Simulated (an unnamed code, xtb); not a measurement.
Worked example: C2H2ClF + C4H9Cl → C2H3F + C4H8Cl2

Species: C2H2ClF `C=C(F)Cl`, singlet; C4H9Cl (1-chlorobutane) `CCCCCl`, singlet; C2H3F `C=CF`, singlet; C4H8Cl2 (1,4-dichlorobutane) `ClCCCCCl`, singlet. The partners trade Cl for H; both sit on C, so the bond types are kept.

Shapes, held fixed at every level: PBE0-D4/def2-TZVP. Flexible molecules stand in one conformer, not always the lowest. Programs: unnamed code, xtb 6.7.1, xtb 6.7.1 later snapshot. The zero-point and thermal change to 298 K, harmonic and unscaled (PBE0-D4/def2-TZVP), is +2.1 kJ/mol.

At CCSD(T)/CBS estimate; 1 Eh = 2625.50 kJ/mol:

| species | energy (Eh) |
| --- | --- |
| C2H2ClF | -636.839222 |
| C4H9Cl | -617.418858 |
| C2H3F | -177.664688 |
| C4H8Cl2 | -1076.596202 |

Question: Work out ΔH(298 K) of the reaction at this level.

Answer: 
1. Products less reactants: (-177.664688) + (-1076.596202) − [(-636.839222) + (-617.418858)] = -0.002810 Eh = -7.4 kJ/mol.
2. With the thermal change: -7.4 + (+2.1) = -5.3 kJ/mol.

Other levels give -11.0 (HF/def2-SVP) to +4.2 kJ/mol (MP2/def2-SVP). No measured value is set beside it here. The CBS estimate extrapolates MP2 from def2-TZVPP and def2-QZVPP and adds CCSD(T) − MP2 in the triple-zeta set, cores frozen.

The unnamed code was a development build.
